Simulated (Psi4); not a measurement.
**BN2H5 (SMILES NBN): CAM-B3LYP/6-311+G(d,p)**

What is the vertical electron affinity of BN2H5 at CAM-B3LYP/6-311+G**? 

The results are computed with Psi4 1.11.

2 further runs of the same task are left out: 2 set aside as unsound or not needed.

### Step 1. The molecule

BN2H5 has 8 atoms, charge 0, and is taken as a singlet. As SMILES, `NBN`. The shape is that of a PBE0-D4/def2-TZVP optimisation.

Bond lengths: N1–B2 1.409 Å, B2–N3 1.409 Å, N1–H4 1.005 Å, N1–H5 1.002 Å, B2–H6 1.200 Å, N3–H7 1.003 Å, N3–H8 1.005 Å. Angles: N1–B2–N3 122.9°, N1–B2–H6 118.5°, N3–B2–H6 118.5°, B2–N1–H4 124.5°, B2–N1–H5 121.9°, B2–N3–H7 121.9°, B2–N3–H8 124.5°, H4–N1–H5 113.6°, H7–N3–H8 113.6°.

### Step 2. Energy and gradient at CAM-B3LYP/6-311+G(d,p)

File job.inp:

```
memory 1600 mb

molecule m {
  0 1
  N     -0.971000     0.516500    -0.581100
  B      0.194200     0.386600     0.200500
  N      0.848200    -0.845200     0.401400
  H     -1.426800    -0.244500    -1.053400
  H     -1.423900     1.400900    -0.713700
  H      0.649700     1.368600     0.718000
  H      1.676700    -0.919800     0.960900
  H      0.545000    -1.720300     0.011600
  symmetry c1
  no_reorient
  no_com
}

set basis 6-311+G**
set puream true
set e_convergence 1e-09
set d_convergence 1e-08
set scf_type pk
set dft_radial_points 99
set dft_spherical_points 590

e, wfn = gradient('cam-b3lyp', return_wfn=True)
oeprop(wfn, 'WIBERG_LOWDIN_INDICES', 'MAYER_INDICES', 'QUADRUPOLE', title='CAM-B3LYP')
```

The run is started by

```
psi4 job.inp job.out -n 1
```

job.out:

```text
[...]
  Running in c1 symmetry.
[...]
  Nuclear repulsion =   68.852594815844668
[...]
  Multiplicity = 1
[...]
  Nalpha       = 12
  Nbeta        = 12
[...]
    Number of basis functions: 96
[...]
   @RKS iter   1:  -137.01216945694628   -4.01154e-01   1.05175e-02 ADIIS/DIIS
[...]
   @RKS iter  11:  -137.42601575642325   -2.81375e-12   1.48711e-09 DIIS
[...]
    Orbital Energies [Eh]
    ---------------------
    Doubly Occupied:
       1A    -14.359760     2A    -14.359744     3A     -6.799348
       4A     -0.947179     5A     -0.916087     6A     -0.596624
       7A     -0.583119     8A     -0.555840     9A     -0.493382
      10A     -0.400004    11A     -0.382202    12A     -0.306930
[...]
  @RKS Final Energy:  -137.42601575642325
   => Energetics <=
    Nuclear Repulsion Energy =             68.8525948158446681
    One-Electron Energy =                -321.4104827137917937
    Two-Electron Energy =                 129.4320023303101266
    DFT Exchange-Correlation Energy =     -14.3001301887862642
    Empirical Dispersion Energy =           0.0000000000000000
    VV10 Nonlocal Energy =                  0.0000000000000000
    Total Energy =                       -137.4260157564232543
[...]
  -Total Gradient:
     Atom            X                  Y                   Z
    ------   -----------------  -----------------  -----------------
       1        0.000057076940     0.000118572976     0.000063911261
       2       -0.001605351258    -0.003503878090    -0.001836672163
       3       -0.000049564332     0.000021225970    -0.000030740653
       4        0.000620440943     0.001563217826     0.000751386571
       5        0.000831848993    -0.001871989049     0.000194011537
       6        0.000970218138     0.002099509498     0.001105331921
       7       -0.001634691087     0.000020837812    -0.001128518770
       8        0.000809911914     0.001552269219     0.000881166682
[...]
 Multipole Moments:
 ------------------------------------------------------------------------------------
     Multipole            Electronic (a.u.)      Nuclear  (a.u.)        Total (a.u.)
 ------------------------------------------------------------------------------------
 L = 1.  Multiply by 2.5417464519 to convert [e a0] to [Debye]
 Dipole X            :         -0.4472613            0.2496328           -0.1976285
 Dipole Y            :          0.4867418           -0.9127377           -0.4259960
 Dipole Z            :          0.4030627           -0.6273891           -0.2243264
 Magnitude           :                                                    0.5204344
 L = 2.  Multiply by 1.3450342976 to convert [e a0^2] to [Debye ang]
 Quadrupole XX       :        -82.3860782           69.3438843          -13.0421939
 Quadrupole XY       :         39.2393287          -40.6746213           -1.4352926
[...]
```

Run time: 23 s. Hardware: 1 thread of Intel Xeon 6975P-C (Granite Rapids), shared host; peak memory 0.84 GiB.

### Step 3. The doublet anion: a single-point energy at UCAM-B3LYP/6-311+G(d,p)

File input.inp:

```
memory 1600 mb

molecule {
  -1 2
  N     -0.971000     0.516500    -0.581100
  B      0.194200     0.386600     0.200500
  N      0.848200    -0.845200     0.401400
  H     -1.426800    -0.244500    -1.053400
  H     -1.423900     1.400900    -0.713700
  H      0.649700     1.368600     0.718000
  H      1.676700    -0.919800     0.960900
  H      0.545000    -1.720300     0.011600
  symmetry c1
  no_reorient
  no_com
}

set {
  basis                6-311+G**
  reference            uks
  puream               true
  e_convergence        1e-09
  d_convergence        1e-08
  scf_type             pk
  dft_radial_points    99
  dft_spherical_points 590
  maxiter              200
}

e_tot, wfn = energy('cam-b3lyp', return_wfn=True)
print_variables()
```

The run is started by

```
psi4 -i input.inp -o input.out -n 1
```

input.out:

```text
[...]
  Running in c1 symmetry.
[...]
  Nuclear repulsion =   68.852594815844668
[...]
  Multiplicity = 2
[...]
  Nalpha       = 13
  Nbeta        = 12
[...]
    Number of basis functions: 96
[...]
   @UKS iter   1:  -136.60182936381986    9.18615e-03   1.25686e-02 ADIIS/DIIS
[...]
   @UKS iter  15:  -137.38616314657037   -9.74865e-12   5.44356e-09 DIIS
[...]
   @S^2 Observed:                7.501262129E-01
[...]
    Orbital Energies [Eh]
    ---------------------
    Alpha Occupied:
       1A    -14.205849     2A    -14.205834     3A     -6.652318
       4A     -0.794199     5A     -0.763547     6A     -0.446075
       7A     -0.430630     8A     -0.401401     9A     -0.342516
      10A     -0.258867    11A     -0.230157    12A     -0.153598
      13A      0.059134
    Alpha Virtual:
      14A      0.136013    15A      0.150767    16A      0.158549
      17A      0.239299    18A      0.247572    19A      0.256481
      20A      0.280605    21A      0.289204    22A      0.303367
      23A      0.306284    24A      0.330226    25A      0.340945
[...]
  @UKS Final Energy:  -137.38616314657037
   => Energetics <=
    Nuclear Repulsion Energy =             68.8525948158446681
    One-Electron Energy =                -325.0049996160664705
    Two-Electron Energy =                 133.1105737796820279
    DFT Exchange-Correlation Energy =     -14.3443321260305954
    Empirical Dispersion Energy =           0.0000000000000000
    VV10 Nonlocal Energy =                  0.0000000000000000
    Total Energy =                       -137.3861631465703681
[...]
 Multipole Moments:
 ------------------------------------------------------------------------------------
     Multipole            Electronic (a.u.)      Nuclear  (a.u.)        Total (a.u.)
 ------------------------------------------------------------------------------------
 L = 1.  Multiply by 2.5417464519 to convert [e a0] to [Debye]
 Dipole X            :          0.3485434            0.2496328            0.5981762
 Dipole Y            :          2.2628310           -0.9127377            1.3500933
 Dipole Z            :          1.3447377           -0.6273891            0.7173487
 Magnitude           :                                                    1.6416930
[...]
```

Run time: 29 s. Hardware: 1 thread of Intel Xeon 6975P-C (Granite Rapids), shared host; peak memory 0.84 GiB.

### Step 4. What came out

Level: CAM-B3LYP/6-311+G**.

| quantity | value |
| --- | --- |
| singlet BN2H5: total energy | -137.42602 Eh |
| singlet BN2H5: dipole moment | 1.32 D |
| singlet BN2H5: HOMO energy | -8.35 eV |
| singlet BN2H5: LUMO energy | 0.61 eV |
| singlet BN2H5: HOMO–LUMO gap | 8.96 eV |
| singlet BN2H5: largest force on an atom | 0.220 eV/Å |
| doublet anion: total energy | -137.38616 Eh |
| doublet anion: HOMO energy (highest over α and β) | 1.61 eV |
| doublet anion: LUMO energy (lowest over α and β) | 3.70 eV |
| doublet anion: ⟨S²⟩ | 0.750 |
| vertical electron affinity (to the doublet anion) | -1.084 eV |

The anion lies 1.08 eV (25 kcal/mol) above the neutral: the electron isn't bound at this level, and such a value depends on the basis. The HOMO (doublet anion) lies at positive energy, 1.61 eV; only total energies tell whether the electron is bound.
